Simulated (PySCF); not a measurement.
An unknown is described by computed data only.

Formula: C5H10O.

* Triplet: lowest triplet excitation (Tamm–Dancoff): 3.94 eV [TDA B3LYP/def2-SVPD]
* UV, strongest line: among the 10 lowest singlet transitions: S6 at 7.84 eV (158 nm, f = 0.042) [TDDFT B3LYP/def2-SVPD]
* Polarisability: 65.5 au [B3LYP/def2-SVPD]
* NMR, other nuclei: isotropic shieldings of nuclei other than C and H, by class: -325 (1 O) ppm [GIAO PBE0/pcSseg-1]
* 1H NMR: chemical shifts (computed TMS as zero) by class: 2.23 (4 H), 1.03 (6 H) ppm [GIAO PBE0/pcSseg-1]
* 13C NMR: chemical shifts (computed TMS as zero) by class: 213.5 (1 C), 37.2 (2 C), 8.7 (2 C) ppm [GIAO PBE0/pcSseg-1]
* Dipole: 2.82 D [B3LYP/def2-SVPD]
* Rotational structure: rotational constants A, B, C: 8.981, 1.967, 1.681 GHz [PBE0-D3(BJ)/def2-SVP]

Electronic properties: PySCF, gas phase, density fitting. Levels stand in brackets. Geometry: PBE0-D3(BJ)/def2-SVP, one conformer, isolated molecule. NMR values are class means; diastereotopic atoms form classes of their own.

Problem. Give a SMILES that accounts for the data.

Solution. Numbering: `[CH3:1][CH2:2][C:3](=[O:4])[CH2:5][CH3:6]`. Its formula, C5H10O, gives 1 degree of unsaturation: 0 rings and 1 π bond in the structure found. 5 carbons fall into 3 classes; from least to most shielded: ketone carbonyl carbon [C3] (213.5 ppm), sp3 carbon next to a carbonyl [C2/C5] (37.2 ppm, 2 C), methyl carbon [C1/C6] (8.7 ppm, 2 C). Hydrogen classes from least to most shielded: 4 H on 2 like atoms (sp3 carbon next to a carbonyl), C2/C5 (2.23 ppm), 6 H on 2 methyl carbons, C1/C6 (1.03 ppm). The other shieldings belong to: -325 ppm, ketone oxygen [O4]. The optimised geometry has point group C2v and is an asymmetric top. Structure: diethyl ketone (`CCC(=O)CC`). Computed isomers that give other values at the same levels: `C=CC[C@@H](C)O` (rotational constant A: 7.396 GHz; this holds for the one conformer computed); `C=C(CC)CO` (rotational constant A: 5.844 GHz; this holds for the one conformer computed); `C=COC(C)C` (rotational constant A: 6.315 GHz; this holds for the one conformer computed). The assignments are read from this structure; whether some other isomer fits the data as well wasn't checked.

Shape of the structure used: `[CH3:1][CH2:2][C:3](=[O:4])[CH2:5][CH3:6]`: C1–C2–C3–O4 0°, C2–C3–C5–C6 -179°.

Wall time of the runs with 16 atoms in the input: PBE0/pcSseg-1 NMR shielding, 21 s; PBE0-D3(BJ)/def2-SVP geometry optimisation (4 runs), 17 to 80 s each; TDDFT B3LYP/def2-SVPD, 66 s. They ran on one thread of Intel Xeon Platinum 8488C (where recorded). The times give a sense of scale, and aren't a controlled comparison. Some hosts were shared with other jobs, which can slow a run.
